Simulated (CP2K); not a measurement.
# OH− (SMILES [OH-]) at Pade/SZV-MOLOPT-SR-GTH (core potential)

Aim: the energy change on altering one bond length of OH− at Pade/SZV-MOLOPT-SR-GTH (core potential), from 2 runs. 

Program for the calculation: CP2K 2026.2.

1 further run of the same task is left out (it didn't finish).

## (1) Starting point

OH− has 2 atoms, charge -1, and is taken as a singlet. SMILES: `[OH-]`. The coordinates come from a PBE0-D4/def2-TZVPD relaxation.

Bond lengths: O1–H2 0.964 Å.

## (2) A single-point energy at Pade/SZV-MOLOPT-SR-GTH (core potential)

molecule.xyz

```xyz
2

O      0.411800    -0.131800     0.212500
H     -0.411800     0.131800    -0.212500
```

job.inp

```
&FORCE_EVAL
   METHOD QS
   &DFT
      BASIS_SET_FILE_NAME BASIS_MOLOPT
      POTENTIAL_FILE_NAME GTH_POTENTIALS
      CHARGE -1
      # Quickstep
      &QS
         METHOD GPW
         EPS_DEFAULT 1.0E-10
      &END QS
      &MGRID
         CUTOFF 400
         REL_CUTOFF 50
         NGRIDS 4
      &END MGRID
      &POISSON
         PERIODIC NONE
         POISSON_SOLVER WAVELET
      &END POISSON
      # self-consistent field
      &SCF
         SCF_GUESS ATOMIC
         EPS_SCF 1.0E-06
         MAX_SCF 80
         ADDED_MOS 3
         &DIAGONALIZATION
            ALGORITHM STANDARD
         &END DIAGONALIZATION
         &MIXING
            METHOD PULAY_MIXING
            ALPHA 0.2
            NBUFFER 4
         &END MIXING
      &END SCF
      # exchange and correlation
      &XC
         &XC_FUNCTIONAL PADE
         &END XC_FUNCTIONAL
      &END XC
      &PRINT
         &MOMENTS
            PERIODIC F
            REFERENCE COM
            MAX_MOMENT 1
         &END MOMENTS
         &MO ON
            ENERGIES T
            OCCUPATION_NUMBERS T
            NDIGITS 6
            &EACH
               QS_SCF 0
            &END EACH
            ADD_LAST NUMERIC
         &END MO
         &HIRSHFELD OFF
         &END HIRSHFELD
      &END PRINT
   &END DFT
   # structure
   &SUBSYS
      # vacuum box
      &CELL
         ABC 10.8 10.8 10.8
         PERIODIC NONE
      &END CELL
      &TOPOLOGY
         COORD_FILE_NAME molecule.xyz
         COORD_FILE_FORMAT XYZ
         &CENTER_COORDINATES
         &END CENTER_COORDINATES
      &END TOPOLOGY
      &KIND O
         BASIS_SET SZV-MOLOPT-SR-GTH-q6
         POTENTIAL GTH-PADE-q6
      &END KIND
      &KIND H
         BASIS_SET SZV-MOLOPT-SR-GTH-q1
         POTENTIAL GTH-PADE-q1
      &END KIND
   &END SUBSYS
&END FORCE_EVAL

&GLOBAL
   PROJECT_NAME job
   RUN_TYPE ENERGY
   PRINT_LEVEL MEDIUM
&END GLOBAL
```

Launch:

```bash
OMP_NUM_THREADS=1 cp2k.psmp -i job.inp -o job.out
```

What it wrote:

```text
CP2K| version string:                                       CP2K version 2026.2
[...]
 GLOBAL| Method name                                                        CP2K
[...]
 GLOBAL| Run type                                                         ENERGY
[...]
 *** WARNING in qs_environment.F:2210 :: More added MOs requested than     ***
 *** available. The full set of unoccupied MOs will be used. Use           ***
 *** 'ADDED_MOS -1' to always use all available MOs and to get rid of this ***
[...]
 DFT| Spin restricted Kohn-Sham (RKS) calculation                            RKS
 DFT| Multiplicity                                                             1
[...]
 DFT| Charge                                                                  -1
[...]
 FUNCTIONAL| PADE:
 QS| Method:                                                                 GPW
[...]
 QS| Density cutoff [a.u.]:                                                200.0
[...]
 QS| Relative density cutoff [a.u.]:                                        25.0
[...]
                             - Atoms:                                          2
[...]
                             - Spherical basis functions:                      5
[...]
 Number of electrons:                                                          8
[...]
     1 NoMix/Diag. 0.20E+00    1.5     0.67323962       -16.5002299789 -1.65E+01
[...]
    13 Pulay/Diag. 0.20E+00    1.3     0.00000022       -16.3565119861  2.61E-07
  *** SCF run converged in    13 steps ***
[...]
  Overlap energy of the core charge distribution:               0.00000003499967
  Self energy of the core charge distribution:                -42.42241658704545
  Core Hamiltonian energy:                                     13.95468888865006
  Hartree energy:                                              16.42505791331132
  Exchange-correlation energy:                                 -4.31384223606272
  Total energy:                                               -16.35651198614711
[...]
                     Mulliken Population Analysis
 #  Atom  Element  Kind  Atomic population                           Net charge
       1     O        1          7.096695                             -1.096695
       2     H        2          0.903305                              0.096695
 # Total charge                              8.000000                 -1.000000
[...]
  Dipole moment [Debye]
    X= -0.9194569E+00 Y=  0.2942776E+00 Z= -0.4744624E+00  Total=      1.0756927
 ENERGY| Total FORCE_EVAL ( QS ) energy [hartree]            -16.356511986147112
[...]
```

Run time: 19 s. Hardware: 1 thread of Arm Neoverse V1, shared host; peak memory 1.2 GiB.

## (3) The distorted shape

job.inp

```
&global
 project job
 run_type ENERGY
 print_level MEDIUM
&end

&force_eval
 method QS
 &dft
  basis_set_file_name BASIS_MOLOPT
  potential_file_name GTH_POTENTIALS
  charge -1
  ! Quickstep
  &qs
   method GPW
   eps_default 1.0E-10
  &end
  &mgrid
   cutoff 400
   rel_cutoff 50
   ngrids 4
  &end
  &poisson
   periodic NONE
   poisson_solver WAVELET
  &end
  ! self-consistent field
  &scf
   scf_guess ATOMIC
   eps_scf 1.0E-06
   max_scf 80
   added_mos 3
   &diagonalization
    algorithm STANDARD
   &end
   &mixing
    method PULAY_MIXING
    alpha 0.4
    nbuffer 8
   &end
  &end
  &xc
   &xc_functional PADE
   &end
  &end
  &print
   &moments
    periodic F
    reference COM
    max_moment 1
   &end
   &mo ON
    energies T
    occupation_numbers T
    ndigits 6
    &each
     qs_scf 0
    &end
    add_last NUMERIC
   &end
   &hirshfeld OFF
   &end
  &end
 &end
 ! structure
 &subsys
  ! vacuum box
  &cell
   abc 11.2 11.2 11.2
   periodic NONE
  &end
  &coord
   SCALED T
   O    0.55515089   0.48234848   0.52845937
   H    0.44484911   0.51765152   0.47154062
  &end
  &kind O
   basis_set SZV-MOLOPT-SR-GTH-q6
   potential GTH-PADE-q6
  &end
  &kind H
   basis_set SZV-MOLOPT-SR-GTH-q1
   potential GTH-PADE-q1
  &end
 &end
&end
```

Launch:

```bash
OMP_NUM_THREADS=1 cp2k.psmp -i job.inp > job.out 2>&1
```

What it wrote:

```text
CP2K| version string:                                       CP2K version 2026.2
[...]
 GLOBAL| Method name                                                        CP2K
[...]
 GLOBAL| Run type                                                         ENERGY
[...]
 *** WARNING in qs_environment.F:2210 :: More added MOs requested than     ***
 *** available. The full set of unoccupied MOs will be used. Use           ***
 *** 'ADDED_MOS -1' to always use all available MOs and to get rid of this ***
[...]
 DFT| Spin restricted Kohn-Sham (RKS) calculation                            RKS
 DFT| Multiplicity                                                             1
[...]
 DFT| Charge                                                                  -1
[...]
 FUNCTIONAL| PADE:
 QS| Method:                                                                 GPW
[...]
 QS| Density cutoff [a.u.]:                                                200.0
[...]
 QS| Relative density cutoff [a.u.]:                                        25.0
[...]
                             - Atoms:                                          2
[...]
                             - Spherical basis functions:                      5
[...]
 Number of electrons:                                                          8
[...]
     1 NoMix/Diag. 0.40E+00    1.6     0.66854736       -16.3254100012 -1.63E+01
[...]
    12 Pulay/Diag. 0.40E+00    1.3     0.00000033       -16.3088214066 -3.73E-06
  *** SCF run converged in    12 steps ***
[...]
  Overlap energy of the core charge distribution:               0.00000000000000
  Self energy of the core charge distribution:                -42.42241658704545
  Core Hamiltonian energy:                                     13.63041904753091
  Hartree energy:                                              16.66509476982688
  Exchange-correlation energy:                                 -4.18191863694576
  Total energy:                                               -16.30882140663341
[...]
                     Mulliken Population Analysis
 #  Atom  Element  Kind  Atomic population                           Net charge
       1     O        1          6.923838                             -0.923838
       2     H        2          1.076162                             -0.076162
 # Total charge                              8.000000                 -1.000000
[...]
  Dipole moment [Debye]
    X=  0.4288178E-01 Y= -0.1372345E-01 Z=  0.2212955E-01  Total=      0.0501687
 ENERGY| Total FORCE_EVAL ( QS ) energy [hartree]            -16.308821406633413
[...]
```

Run time: 18 s. Hardware: 1 thread of Arm Neoverse V1, shared host; peak memory 1.5 GiB.

## (4) Summary of results

At Pade/SZV-MOLOPT-SR-GTH (core potential):

| quantity | value |
| --- | --- |
| first shape: total energy | -16.35651 Eh |
| first shape: HOMO energy | 10.22 eV |
| first shape: LUMO energy | 23.06 eV |
| first shape: HOMO–LUMO gap (to an unbound level, set by the basis) | 12.84 eV |
| distorted shape: total energy | -16.30882 Eh |
| distorted shape: HOMO energy | 9.43 eV |
| distorted shape: LUMO energy | 13.19 eV |
| distorted shape: HOMO–LUMO gap (to an unbound level, set by the basis) | 3.76 eV |
| energy change with the O1–H2 bond stretched from 0.964 to 1.445 Å | 1.298 eV |

**Reading.** With the O1–H2 bond stretched from 0.964 to 1.445 Å the energy rises by 1.30 eV (30 kcal/mol). The first shape isn't relaxed at this level, so the change isn't measured from a minimum. The minimal basis adds a large error of its own. The HOMO (first shape) lies at positive energy, 10.22 eV; only total energies tell whether the electron is bound. The HOMO (distorted shape) lies at positive energy, 9.43 eV; only total energies tell whether the electron is bound.
